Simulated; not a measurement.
Debugging vertical spin-state energies of C₃H₅FO, SMILES CC(O)=CF (the DFT code, driven from Python).

Script `run_spin.py`:
```python
import dft as az

geometry_ang = [
    ("C", (-0.6215, -0.5923, 1.0251)),
    ("C", (0.0739, 0.2367, -0.0134)),
    ("O", (0.3096, 1.5507, 0.3227)),
    ("C", (0.5473, -0.2461, -1.19)),
    ("F", (1.1471, 0.4947, -2.0906)),
    ("H", (-0.853, -1.5604, 0.6848)),
    ("H", (-0.0753, -0.5842, 1.9523)),
    ("H", (-1.6005, -0.0635, 1.2098)),
    ("H", (0.8334, 1.9713, -0.364)),
    ("H", (0.3221, -1.2582, -1.5339)),
]
c3h5fo = az.Crystal.molecule()
for symbol, xyz in geometry_ang:
    c3h5fo = c3h5fo.atom(symbol, xyz)

model = c3h5fo.calculation()
model = model.basis(gaussian="def2-SVPD")
model = model.functional("pbe")
model = model.hubbard("C", "p", u_eff=4.0)
found = {}
for unpaired in [0, 2]:
    rep = model.spin("collinear", total=unpaired).run(threads=1, pin="off").report
    s = unpaired / 2
    found[unpaired] = rep["free_energy_ev"]
    print(f"2S+1 = {unpaired + 1}: E = {found[unpaired]:.5f} eV, <S^2> = {abs(rep['mean_field']['state']['spin_squared']):.3f} (pure state {s * (s + 1):.2f})")
lowest = min(found, key=found.get)
for unpaired, e in found.items():
    print(f"multiplicity {unpaired + 1}: {(e - found[lowest]):.3f} eV above the lowest")
```

```console
$ python run_spin.py
Traceback (most recent call last):
  File "run_spin.py", line 25, in <module>
    rep = model.spin("collinear", total=unpaired).run(threads=1, pin="off").report
          ~~~~~~~~~~~~~~~~~~~~~~~~~~~~~~~~~~~~~~~~~~~^^^^^^^^^^^^^^^^^^^^^^
  ...
dft.RefusalError: invalid value for `basis.gaussian`: such a run doesn't read hamiltonian.hubbard; remove what it names
```
(Library frames cut from the traceback.)

Find the fault and give the corrected script.

The fault: a Hubbard U isn't read in a Gaussian basis. The change:

```diff
--- before
+++ after
@@ -21,3 +21,2 @@
 model = model.functional("pbe")
-model = model.hubbard("C", "p", u_eff=4.0)
 found = {}
```

The mended script runs so:

```console
$ python run_spin.py
2S+1 = 1: E = -7941.35529 eV, <S^2> = 0.000 (pure state 0.00)
2S+1 = 3: E = -7937.23217 eV, <S^2> = 2.005 (pure state 2.00)
multiplicity 1: 0.000 eV above the lowest
multiplicity 3: 4.123 eV above the lowest
```

Total energies depend on the basis set; only differences at equal settings carry meaning. The geometry is a force-field or estimated start, not a minimum of this method, and the basis set is short of its limit. All parts are taken at fixed geometry, without zero-point energy. Run time: 12 s on 1 thread of Intel(R) Xeon(R) Processor @ 2.30GHz, on a shared host, peak memory 0.32 GiB.
